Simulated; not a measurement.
The input, for the program:

```yaml
crystal:
  periodic: [false, false, false]
  atoms:
    - {symbol: Br, position_ang: [0.000000, 0.000000, -1.543667]}
    - {symbol: H, position_ang: [0.000000, 0.000000, 0.074333]}
    - {symbol: F, position_ang: [0.000000, 0.000000, 1.469333]}
basis:
  gaussian: {orbitals: cc-pVDZ}
magnetization: {spin_polarized: false, initial_magnetization: 2}
hamiltonian: {pseudopotentials: {relativity: scalar}}
correlation: {active_space: {window: {electrons: 11, orbitals: 8}}}
```

```sh
$ dft run in.yaml --threads 1 --pin off --events-out ev --progress --plain --max-ram 2393MiB
```

Q: One thing in this input was set wrong on purpose, beside settings that are merely unusual. What is the gravest fault, and what does the program do?

A: Multiplicity of wrong parity. How the run ends: refused.
```
Error: a molecule whose nuclei and cores have a total charge of 45 cannot have a net charge of 0 together with 2 unpaired electrons
```

Cost: the run behind this (3 atoms in its input) lasted 0.03 s of wall time on one thread of Intel Xeon Platinum 8259CL. The host was shared, so the time is rough. The program was a development build.
